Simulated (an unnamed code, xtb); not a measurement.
Relative energy of two structures of C3H2F−

Structure I is a singlet given by its coordinates and structure II is `[CH-]=C=CF`, a singlet. Both are isolated ions in the gas phase, relaxed with PBE0-D3(BJ)/def2-SVPD.

I (Å):

```xyz
6

C    -0.8818    0.1613    1.4192
C    -0.5788   -0.2921    0.2299
C    -0.3130   -0.9589   -0.8948
F    -0.8080    1.5654    1.5829
H     0.6948   -1.3279   -1.1334
H    -1.0872   -1.1737   -1.6454
```

Close contacts (Å): C1–C2 1.31, C1–F4 1.42, C2–C3 1.33, C3–H5 1.10, C3–H6 1.10.

II (Å):

```xyz
6

C    -2.8097    2.0427   -0.8233
C    -2.1722    2.1376    0.3015
C    -1.4230    2.1478    1.4012
F    -0.5530    3.2195    1.6912
H    -3.8331    2.4628   -0.8283
H    -1.3539    1.3854    2.1775
```

Energies in hartree; the thermal terms are from PBE0-D3(BJ)/def2-SVPD harmonic frequencies (ideal gas, rigid rotor, one conformer each, 298.15 K, 1 atm) and include the zero-point energy:

```
                               I           II
E, CCSD(T)/def2-SVPD  −214.573980  −214.575561
    E, MP2/def2-SVPD  −214.522601  −214.526328
  E, MP2/def2-TZVPPD  −214.894691  −214.899261
   zero-point energy     0.034298     0.033959
        H(298 K) − E     0.039581     0.039254
        G(298 K) − E     0.008077     0.007744
```

Q: Correct the CCSD(T) difference for the basis set by the MP2 change, then work out ΔE, ΔE₀, ΔH and ΔG for I → II in kJ/mol (1 Eh = 2625.50 kJ/mol) and the equilibrium ratio [II]/[I].

A: 1. Differences II − I: CCSD(T) −0.001581, MP2 in the small set −0.003727, MP2 in the large set −0.004570 Eh.
2. ΔE = −0.001581 + (−0.004570 − (−0.003727)) = −0.002424 Eh = −6.36 kJ/mol.
3. ΔE₀ = ΔE + ΔZPE = −0.002424 + (−0.000339) Eh = −7.25 kJ/mol.
4. ΔH = ΔE + (−0.000327) Eh = −7.22 kJ/mol.
5. ΔG = ΔE + (−0.000333) Eh = −7.24 kJ/mol, so ΔS = (ΔH − ΔG)/T = +0.1 J/(mol K).
6. kT = 0.9442 mEh, so K = [II]/[I] = exp(−ΔG/kT) = exp(+2.92) ≈ 19.

The sums favour II, but ΔE leans on the basis-set step (CCSD(T) alone has the other sign or is under 1 kcal/mol), so the order isn't settled. An error of 4 kJ/mol in ΔG would change K by a factor of 5. GFN2-xTB, HF/STO-3G gave ΔE the other sign. Large T1 diagnostics make the coupled-cluster value less sure. Mirror images and further conformers aren't counted.

Other levels gave ΔE = +7.0 (GFN2-xTB); +29.3 (HF/STO-3G, GFN2-xTB geometries); −6.9 (r2SCAN-D4/def2-SVPD, GFN2-xTB geometries); −8.4 (PBE0-D3(BJ)/def2-SVPD); −8.7 (HF/def2-SVPD); −9.8 (MP2/def2-SVPD); −4.2 (CCSD(T)/def2-SVPD) kJ/mol. The correlated steps freeze 4 core orbitals. Programs: unnamed code, xtb 6.7.1.

Wall-clock times with 6 atoms in the input: unnamed code (12 runs), 0.18 s to 1.7 min each. They ran on one thread of Intel Xeon at 2.5 GHz (Skylake/Cascade Lake). The hosts were shared, and the unnamed code was a development build.
